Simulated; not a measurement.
BH$_{4}$, doublet along the scale of all distances

Starting geometry (PBE0/def2-TZVP stationary point for this spin, not checked as a minimum):

```yaml
atoms:
  - { symbol: B, position_ang: [0.0000, 0.0000, 0.0000] }
  - { symbol: H, position_ang: [0.4147, 0.8125, 0.8107] }
  - { symbol: H, position_ang: [-0.4243, -0.8077, 0.8105] }
  - { symbol: H, position_ang: [-0.4128, 0.8086, -0.8154] }
  - { symbol: H, position_ang: [0.4225, -0.8134, -0.8057] }
```

From there all distances are scaled together; atoms are numbered as listed. Energies are in kcal/mol, counted from the starting geometry at the same level.

Basis 6-31G. Correlated methods freeze the noble-gas cores.

For open shells CISD and CISDTQ are restricted-active-space CI with the open shells as a complete middle space.

Full CI is exact within this basis and frozen core; it isn't the basis-set limit.

```tsv
scale of all distances	CISDTQ
0.868	37.1
1.000	0.0
1.141	16.4
1.280	55.2
1.501	124.8
1.759	188.6
1.999	221.3
2.429	243.0
```

Q: Estimate the full CI curve in 6-31G from this one, knowing how CISDTQ errs.

A: The computed full CI values, in kcal/mol from the starting point, and the error of CISDTQ against them:
```csv
scale of all distances,full CI,CISDTQ less full CI
0.868,37.2,-0.1
1.000,0.0,0.0
1.141,16.4,0.0
1.280,55.0,0.2
1.501,124.0,0.8
1.759,186.6,2.0
1.999,218.1,3.2
2.429,238.0,5.0
```

CISDTQ is cut at a fixed excitation level from one determinant, and lies 5.0 kcal/mol too high at 2.429.

These errors take the starting point as zero, where CISDTQ itself lies 0.1 kcal/mol above full CI in total energy. In total energy its miss is smallest, 0.0 kcal/mol, at 0.868 and largest, 5.1 kcal/mol, at 2.429.

Run times: 199 timed runs behind this (inputs of 5 atoms; 2 unconverged or failed) lasted 0.54 s to 5.8 min of wall time each (median 4.5 s), on one thread of Intel Xeon at 2.5 GHz. Among them: PBE0/6-31G (8 runs), 1.3 to 12 s each; PBE/6-31G (8 runs), 1.2 to 14 s each. Launch command: `dft run in.yaml --threads 1 --pin off --events-out ev --progress --plain --max-ram 2393MiB`. The times give a sense of scale, and aren't a controlled comparison. The hosts were shared, and the program was a development build.
